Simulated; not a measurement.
Strength of the Si–H bond: SiH2(NH2)2 → SiH(NH2)2 + H

Species: SiH2(NH2)2, singlet; SiH(NH2)2, doublet; H atom, doublet. 

Shapes, held fixed at every level: PBE0-D4/def2-TZVP. Flexible molecules stand in one conformer, not always the lowest. Programs: an electronic-structure code. The zero-point and thermal change to 298 K, harmonic and unscaled (PBE0-D4/def2-TZVP), is -19.4 kJ/mol.

| level | kind | ΔH(298 K) (kJ/mol) | less CCSD(T)/CBS estimate | core time (sum over the molecules) |
| --- | --- | --- | --- | --- |
| HF/def2-SVP | Hartree–Fock | +313.5 | -82.1 | – |
| PBE-D4/def2-TZVPP | GGA | +361.8 | -33.8 | 8.8 s |
| r2SCAN-D4/def2-TZVPP | meta-GGA | +370.2 | -25.4 | 15 s |
| PBE0-D4/def2-TZVPP | global hybrid | +369.6 | -26.0 | 10 s |
| MP2/def2-SVP | perturbation theory | +367.2 | -28.4 | – |
| CCSD(T)/def2-SVP | coupled cluster or CI | +377.6 | -18.0 | 11 s |
| CCSD(T)/CBS estimate | coupled cluster or CI | +395.6 | 0.0 | 2.2 min |

The highest level, CCSD(T)/CBS estimate, gives ΔH(298 K) = +395.6 kJ/mol; the levels span +313.5 to +395.6. The column of differences is taken from that level and isn't an error. Hartree–Fock misses the correlation of the pair that is broken and comes out low. No measured value is set beside it here. Open shells run unrestricted unless RO is named. The CBS estimate extrapolates MP2 from def2-TZVPP and def2-QZVPP and adds CCSD(T) − MP2 in the triple-zeta set, cores frozen. Core time is wall time times threads, on shared x86 and Arm servers, and rough.

Time and hardware: 15 of the runs behind this (inputs of 8 to 11 atoms) took 0.9 to 53 s of wall time each (median 2.8 s), on 2 to 4 threads of AMD EPYC 7R13 or Intel Xeon Platinum 8488C (where recorded). Some hosts were shared, so the times are rough. The program was a development build.
